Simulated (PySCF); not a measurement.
A species of formula C5H11Cl has this rotational fingerprint, computed with PySCF, PBE0-D3(BJ)/def2-SVP geometry optimisation, gas phase:

```
Rotational constants : A = 3907, B = 1884, C = 1377 MHz
Dipole components    : |μa| = 0.00 D, |μb| = 1.93 D, |μc| = 0.21 D
Inertial defect      : -30.67 u·Å²
κ                    : -0.60
```

Problem. Which structure is it? (One computed conformer of each.)
A. `[CH3:1][CH2:2][CH2:3][C@@H:4]([CH3:5])[Cl:6]` with C1–C2–C3–C4 -179°, C2–C3–C4–C5 176° (2-chloropentane)
B. `[CH3:1][CH:2]([CH3:3])[C@H:4]([CH3:5])[Cl:6]` with C1–C2–C4–C5 -178°
C. `[CH3:1][CH2:2][CH:3]([Cl:4])[CH2:5][CH3:6]` with C1–C2–C3–Cl4 -62°, C2–C3–C5–C6 -176° (3-chloropentane)
D. 1-chloro-2,2-dimethylpropane (`CC(C)(C)CCl`)

Solution. C. It is CCC(Cl)CC, an asymmetric top, point group Cs. The candidates at the same level (rigid rotor, commonest isotopes):

| SMILES | A (MHz) | B (MHz) | C (MHz) | μa (D) | μb (D) | μc (D) | Δ (u·Å²) | point group | rotor |
| --- | --- | --- | --- | --- | --- | --- | --- | --- | --- |
| CCC(Cl)CC | 3907 | 1884 | 1377 | 0.00 | 1.93 | 0.21 | -30.67 | Cs | asymmetric top |
| CCC[C@@H](C)Cl | 4394 | 1523 | 1206 | 0.78 | 1.74 | 0.41 | -27.77 | C1 | asymmetric top |
| CC(C)(C)CCl | 4398 | 1718 | 1713 | 1.73 | 0.73 | 0.00 | -113.97 | Cs | – |
| CC(C)[C@H](C)Cl | 3756 | 2119 | 1447 | 1.73 | 0.99 | 0.30 | -23.90 | C1 | asymmetric top |

`CC(C)(C)CCl` has C 24 % too high; `CCC[C@@H](C)Cl` has B 19 % too low; `CC(C)[C@H](C)Cl` has B 12 % too high. In the right answer the mirror of this Cs structure is the bc plane, so μa vanishes by symmetry. No structure here is proved a minimum.

Time and hardware: 4 timed runs behind this (PBE0-D3(BJ)/def2-SVP geometry optimisation; inputs of 17 atoms) needed 30 to 60 s of wall time each, on one thread of Arm Neoverse V1 or Intel Xeon 6975P-C. The hosts were shared with other jobs, which can slow a run.
